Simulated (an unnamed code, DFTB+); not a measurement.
Strength of the C–O bond: C2H3O2 → C2H2O + OH

Species: C2H3O2 `[CH2]C(=O)O`, doublet; C2H2O (ethenone) `C=C=O`, singlet; OH, doublet. 

Shapes, held fixed at every level: PBE0-D4/def2-TZVP. Flexible molecules stand in one conformer, not always the lowest. Programs: unnamed code, DFTB+ 25.1. The zero-point and thermal change to 298 K, harmonic and unscaled (PBE0-D4/def2-TZVP), is -14.9 kJ/mol.

Problem. Estimate ΔH(298 K) of this reaction.

Solution. The highest level, CCSD(T)/CBS estimate, gives ΔH(298 K) = +224.6 kJ/mol; the levels span +171.8 to +236.1. A fragment pairs its electrons up again, so this isn't a typical strength of such a bond. The column of differences is taken from that level and isn't an error. No measured value is set beside it here. Spin contamination: C2H3O2 (⟨S²⟩ up to 0.80). Open shells run unrestricted unless RO is named. The CBS estimate extrapolates MP2 from def2-TZVPP and def2-QZVPP and adds CCSD(T) − MP2 in the triple-zeta set, cores frozen. Core time is wall time times threads, on shared x86 and Arm servers, and rough.

```
               level                    kind  ΔH(298 K) (kJ/mol)  less CCSD(T)/CBS estimate core time (sum over the molecules)
               DFTB2          semi-empirical              +190.4                      -34.2                                  –
       HF/def2-TZVPP            Hartree–Fock              +171.8                      -52.8                                  –
   PBE-D4/def2-TZVPP                     GGA              +236.1                      +11.5                               15 s
r2SCAN-D4/def2-TZVPP                meta-GGA              +235.2                      +10.6                               16 s
  wB97X-V/def2-TZVPP  range-separated hybrid              +231.1                       +6.5                               25 s
        MP2/def2-SVP     perturbation theory              +230.4                       +5.8                                  –
    CCSD(T)/def2-SVP   coupled cluster or CI              +225.7                       +1.1                               16 s
CCSD(T)/CBS estimate   coupled cluster or CI              +224.6                        0.0                            7.4 min
```

Timing, on various AMD EPYC and Intel Xeon processors (where recorded): PBE-D4/def2-TZVPP single point in the unnamed code (3 runs, 2 to 7 atoms), 0.61 to 6 s each on 2 threads; wB97X-V/def2-TZVPP single point in the unnamed code (3 runs, 2 to 7 atoms), 0.86 to 9 s each on 2 threads; PBE0-D4/def2-TZVP vibrational analysis in the unnamed code (3 runs, 2 to 7 atoms), 2.7 s to 2.9 min each on 2 threads. The times give a sense of scale, and aren't a controlled comparison. Some hosts were shared with other jobs. The unnamed code was a development build.
